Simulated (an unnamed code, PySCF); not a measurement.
Dimer: CH4O (SMILES CO) (first 6 atoms) with CH4O (SMILES CO); geometry from B3LYP-D3(BJ)/def2-TZVP, rigid monomers moved along the line of their centres of mass till O2···H12 is 3.36 Å.
(charge 0, multiplicity 1):
```xyz
12

C      0.6797     0.1544    -0.0606
O     -0.5137     0.2117     0.7240
H      1.0178    -0.8747    -0.2069
H      1.4433     0.6947     0.4946
H      0.5400     0.6363    -1.0319
H     -1.2129    -0.2705     0.2708
C      0.6545    -0.0470     5.6427
O      0.5533    -1.0830     4.6849
H      1.2531     0.7985     5.2811
H      1.1484    -0.4601     6.5227
H     -0.3275     0.3337     5.9489
H      0.1281    -0.7249     3.8891
```

Interaction energies are E(AB) − E(A) − E(B) at the monomers' geometry in the complex; basis-set methods are counterpoise corrected. Rows marked so take none.

Rows in 6-31G*, STO-3G carry no dispersion term and start afresh at each structure (6-31G* with six Cartesian d functions).

Programs: unnamed code; PySCF for 6-31G* rows, STO-3G rows, the dispersion terms. Each number belongs to the level named beside it.

**Question.** Predict the interaction energy from HF/STO-3G (no counterpoise).

**Answer.** -0.8 kcal/mol
